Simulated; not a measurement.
# triplet [PH4]+ at 6 levels

Wanted: a comparison of 6 runs (UHF/6-31G, U-wB97M-V/3-21G, U-wB97X/3-21G, UB2PLYP/6-31G, UBHLYP/3-21G, UCCSDT(Q)/3-21G) of triplet [PH4]+. 

Program for the calculation: unnamed code.

## (1) The molecule

[PH4]+ has 5 atoms, charge +1, and is taken as a triplet. As SMILES of the parent species, `[PH4+]`. The shape is that of a GFN2-xTB optimisation. That shape belongs to the parent species and isn't relaxed for this state.

Bond lengths: P1–H2 1.375 Å, P1–H3 1.375 Å, P1–H4 1.375 Å, P1–H5 1.375 Å. Angles: H2–P1–H3 109.5°, H2–P1–H4 109.5°, H2–P1–H5 109.5°, H3–P1–H4 109.5°, H3–P1–H5 109.5°, H4–P1–H5 109.5°.

## (2) A single-point energy at UHF/6-31G (run 1)

File run.yaml:

```yaml
crystal:
  periodic: [false, false, false]
  atoms:
    - {symbol: P, position_ang: [-0.000020, -0.000000, 0.000050]}
    - {symbol: H, position_ang: [1.357460, -0.061330, 0.210450]}
    - {symbol: H, position_ang: [-0.617320, -1.016050, 0.691010]}
    - {symbol: H, position_ang: [-0.261860, -0.133750, -1.343340]}
    - {symbol: H, position_ang: [-0.478250, 1.211140, 0.441830]}
basis:
  gaussian: {orbitals: 6-31G}
total_charge: 1
magnetization: {spin_polarized: true, initial_magnetization: 2}
hamiltonian: {xc: hf}
accuracy: high
```

On the command line:

```console
dft run run.yaml --threads 1 --pin off --max-ram 2610MiB --events-out events.jsonl --progress --plain --runs-dir runs
```

What it wrote:

```text
Warning: RAYON_NUM_THREADS=1 ignored (pool sized by the plan → 1); use --threads N
Functional definition: HF
  name "HF"
  exchange = exact_x
  correlation = 0
478 factors; integrals over basis functions are off by at most 3.8e-9 eV
mean field evaluation 1: about -9312.1596 eV, gradient 7.4e0 eV
mean field evaluation 2: about -9312.1684 eV, gradient 7.4e0 eV
mean field evaluation 4: about -9312.8952 eV, gradient 1.5e0 eV
mean field evaluation 8: about -9312.8448 eV, gradient 7.3e-1 eV
mean field evaluation 16: about -9314.6113 eV, gradient 3.3e-6 eV
mean field evaluation 32: about -9314.6118 eV, gradient 8.9e-8 eV
mean field evaluation 64: about -9313.9671 eV, gradient 8.4e-1 eV
mean field evaluation 96: about -9313.1955 eV, gradient 1.8e0 eV
mean field evaluation 128: about -9312.4191 eV, gradient 2.5e0 eV
mean field evaluation 160: about -9313.6940 eV, gradient 4.8e0 eV
mean field -9314.61365165 eV, -342.3057380261 hartree, gradient 5.2e-8 eV, S^2 2.005707; 5 other end points of the search recorded, 0 dependent functions left out
reference -9314.61365165 eV, -342.3057380261 hartree; 10, 8 occupied and 11, 13 virtual orbitals, 478 factors
Total energy: -9314.61365165 eV, -342.3057380261 hartree
```

Wall time 0.45 s (1 thread of AMD EPYC 7R43 (Zen 3), shared host).

## (3) The energy at U-wB97M-V/3-21G (run 2)

Changes to run.yaml since step 2:

```diff
@@ -9,6 +9,10 @@
 basis:
-  gaussian: {orbitals: 6-31G}
+  gaussian:
+    orbitals: 3-21G.json
+magnetization:
+  spin_polarized: true
+  initial_magnetization: 2
 total_charge: 1
-magnetization: {spin_polarized: true, initial_magnetization: 2}
-hamiltonian: {xc: hf}
 accuracy: high
+hamiltonian:
+  xc: {name: wB97M-V}
```

The basis set 3-21G is read from a file made from the Basis Set Exchange's data (not shown).

On the command line:

```console
dft run run.yaml --threads 1 --pin off --max-ram 2610MiB --events-out events.jsonl --progress --plain --runs-dir runs
```

What it wrote (excerpt; [...] marks lines left out):

```text
Warning: RAYON_NUM_THREADS=1 ignored (pool sized by the plan → 1); use --threads N
Functional definition: wB97M-V
  name "wB97M-V"
[...]
  gx(w, u) = 1 - cx + cx01*u + cx10*w
  gss(w, u) = css00 + css04*u^4 + css10*w + css20*w^2 + css43*w^4*u^3
  gos(w, u) = cos00 + cos10*w + (cos20 + cos21*u)*w^2 + (cos60 + cos61*u)*w^6
[...]
      + integral(e_c_pw_mod_opposite_spin*gos(b97_w_opposite, b97_u_opposite)) + vv10(b, c)
423 factors; integrals over basis functions are off by at most 4.4e-9 eV
160 factors; integrals over basis functions are off by at most 9.3e-10 eV
[...]
mean field -9284.97142527 eV, -341.2164062989 hartree, gradient 2.8e-8 eV, S^2 2.000533; 4 other end points of the search recorded, 0 dependent functions left out
reference -9284.97142775 eV, -341.2164063902 hartree; 10, 8 occupied and 11, 13 virtual orbitals, 423 factors
Total energy: -9284.97142775 eV, -341.2164063902 hartree
```

It took 8.1 s on 1 thread of AMD EPYC 7R43 (Zen 3), shared host; peak memory 0.41 GiB.

Run 3 isn't shown in full; the table further down has it.

## (4) The energy at UB2PLYP/6-31G (run 4)

File molecule.yaml:

```yaml
crystal:
  periodic: [false, false, false]
  atoms:
    - {symbol: P, position_ang: [-0.000020, -0.000000, 0.000050]}
    - {symbol: H, position_ang: [1.357460, -0.061330, 0.210450]}
    - {symbol: H, position_ang: [-0.617320, -1.016050, 0.691010]}
    - {symbol: H, position_ang: [-0.261860, -0.133750, -1.343340]}
    - {symbol: H, position_ang: [-0.478250, 1.211140, 0.441830]}
basis:
  gaussian: {orbitals: 6-31G}
total_charge: 1
magnetization: {spin_polarized: true, initial_magnetization: 2}
accuracy: high
correlation: {frozen_orbitals: {H: 0, P: 5}}
hamiltonian: {xc: {name: B2PLYP}}
```

On the command line:

```console
dft run molecule.yaml --threads 1 --pin off --max-ram 2610MiB --events-out events.jsonl --progress --plain --runs-dir runs
```

What it wrote (excerpt; [...] marks lines left out):

```text
Warning: RAYON_NUM_THREADS=1 ignored (pool sized by the plan → 1); use --threads N
Functional definition: B2PLYP
  name "B2PLYP"
[...]
478 factors; integrals over basis functions are off by at most 3.8e-9 eV
[...]
mean field -9327.64637833 eV, -342.7846818979 hartree, gradient 1.9e-8 eV, S^2 2.001710; 2 other end points of the search recorded, 0 dependent functions left out
5 core orbitals not correlated: weight in the atoms' cores, before any rotation towards them, 1.000 or more for the frozen orbitals, at most 0.000 for the correlated occupied ones
reference -9327.64639915 eV, -342.7846826629 hartree; 5, 3 occupied and 11, 13 virtual orbitals, 478 factors
second order -1.91697875 eV of doubles, -0.00000000 eV of singles
Total energy: -9328.16398341 eV, -342.8037035337 hartree
```

It took 1.5 s on 1 thread of AMD EPYC 7R43 (Zen 3), shared host; peak memory 0.13 GiB.

Run 5 isn't shown in full; the table further down has it.

## (5) The energy at UCCSDT(Q)/3-21G (run 6)

File input.yaml:

```yaml
crystal:
  periodic: [false, false, false]
  atoms:
    - {symbol: P, position_ang: [-0.000020, -0.000000, 0.000050]}
    - {symbol: H, position_ang: [1.357460, -0.061330, 0.210450]}
    - {symbol: H, position_ang: [-0.617320, -1.016050, 0.691010]}
    - {symbol: H, position_ang: [-0.261860, -0.133750, -1.343340]}
    - {symbol: H, position_ang: [-0.478250, 1.211140, 0.441830]}
basis:
  gaussian: {orbitals: 3-21G.json}
total_charge: 1
magnetization: {spin_polarized: true, initial_magnetization: 2}
correlation: {method: ccsdt_q, frozen_orbitals: {H: 0, P: 5}}
accuracy: high
scf: {omitted_lower_state_checks: [cluster_reference, increment]}
```

The basis set 3-21G is read from a file made from the Basis Set Exchange's data (not shown).

On the command line:

```console
dft run input.yaml --threads 1 --pin off --max-ram 2610MiB --events-out events.jsonl --progress --plain --runs-dir runs
```

What it wrote:

```text
Warning: RAYON_NUM_THREADS=1 ignored (pool sized by the plan → 1); use --threads N
[... 14 lines left out ...]
5 core orbitals not correlated: weight in the atoms' cores, before any rotation towards them, 1.000 or more for the frozen orbitals, at most 0.000 for the correlated occupied ones
[... 123 lines left out ...]
Total energy: -9270.54091537 eV, -340.6860948416 hartree
Checks for a lower state left out: cluster_reference, increment
```

Wall time 4.2 s (1 thread of AMD EPYC 7R43 (Zen 3), shared host); peak memory 0.095 GiB.

## (6) Overview of the runs

```csv
run,level,frozen core orbitals,energy (Eh),⟨S²⟩,wall time
1,UHF/6-31G,–,-342.305738,2.006,0.45 s
2,U-wB97M-V/3-21G,–,-341.216406,2.001,8.1 s
3,U-wB97X/3-21G,–,-341.245181,2.002,6 s
4,UB2PLYP/6-31G,5,-342.803704,2.002,1.5 s
5,UBHLYP/3-21G,–,-341.255234,2.001,1.2 s
6,UCCSDT(Q)/3-21G,5,-340.686095,2.006,4.2 s
```

## (7) Summary of results

| quantity | value |
| --- | --- |
| run 6: total energy | -340.68609 Eh |
| run 6: correlation energy (5 core orbitals frozen) | -75.9 mEh |
| run 6: ⟨S²⟩ of the reference determinant | 2.006 |
| run 6: T1 diagnostic | 0.048 |

**Reading.** Totals of different functionals can't be ranked against each other. In run 6 the T1 diagnostic is large, so a single reference may not serve. All runs together took 22 s, the longest 8.1 s.
